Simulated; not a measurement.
CH6MgSi: structure from calculated spectroscopic constants

These gas-phase data were calculated for one isomer of CH6MgSi at PBE0-D3(BJ)/def2-SVP (harmonic, unscaled wavenumbers; equilibrium rotational constants with average atomic masses):

```
rotational constants            : 15.82, 2.932, 2.587 GHz
all wavenumbers above 1500 cm⁻¹ : 3163, 3163, 3057, 2160, 2159, 1592
```

Candidates:

(1) `[MgH][CH2][SiH3]`, a singlet
(2) `C[SiH2][MgH]`, a singlet

Q: Which candidate do the data belong to?

A: Candidate (2). 2 modes lie between 2000 and 2380 cm⁻¹, one for each Si–H bond, while (1) has 3.

The same quantities for all candidates:

```
     rotational constants (GHz)         wavenumbers above 1500 cm⁻¹  E above the lowest, PBE0-D3(BJ)/def2-SVP (kcal/mol)
(1)         21.14, 2.908, 2.678  3113, 3047, 2195, 2188, 2187, 1612                                                  5.5
(2)         15.82, 2.932, 2.587  3163, 3163, 3057, 2160, 2159, 1592                                                  0.0
```

Programs: an electronic-structure code.

Timing: 4 timed runs behind this (inputs of 9 atoms) needed 48 s to 3.3 min of wall time each, on one thread of Intel Xeon at 2.5 GHz (Skylake/Cascade Lake). The hosts were shared, so the times are rough. The program was a development build.
